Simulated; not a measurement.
Two isomers of C5H8O: A = `C=CC1(C)CO1`, B = `C=C(C)C(C)=O`.

Computed with an electronic-structure code on PBE0-D4/def2-TZVP structures; ΔE is electronic, products minus reactants. CBS: MP2 limit from def2 TZ/QZ plus the TZ coupled-cluster correction, frozen cores. DFT in def2-TZVPP. Each species was taken in one conformer, which may not be the lowest.

Question: Which is lower in electronic energy at CCSD(T)/CBS, and by how much? (An estimate is asked.)

Answer: The calculation gave: B, by 30.0 kcal/mol.

Question: Give E(B) − E(A) in kcal/mol with PBE-D4, MP2/def2-TZVPP, PBE0-D4, B2PLYP, ωB97M-V, HF/def2-TZVPP, CCSD(T)/def2-TZVPP. (An estimate is asked.)

Answer: The calculation gave: PBE-D4 -29.8, MP2/def2-TZVPP -29.4, PBE0-D4 -29.1, B2PLYP -32.0, ωB97M-V -29.9, HF/def2-TZVPP -34.2, CCSD(T)/def2-TZVPP -30.3. None reverses the order clearly.

Largest T1 diagnostic: 0.013.

In def2-TZVPP, CCSD(T) changes the Hartree–Fock value by +3.9 kcal/mol (the triples alone add −0.2 kcal/mol) and MP2 changes it by +4.8 kcal/mol.

Wall times of runs on species here (14 atoms): PBE-D4/def2-TZVPP single point (2 runs), 2.6 to 3.6 s each; CCSD(T)/def2-TZVPP single point (2 runs), 7.9 to 19 min each. They ran on 4 threads of Arm Neoverse V1 or Intel Xeon Platinum 8375C. The hosts were shared, and the program was a development build.
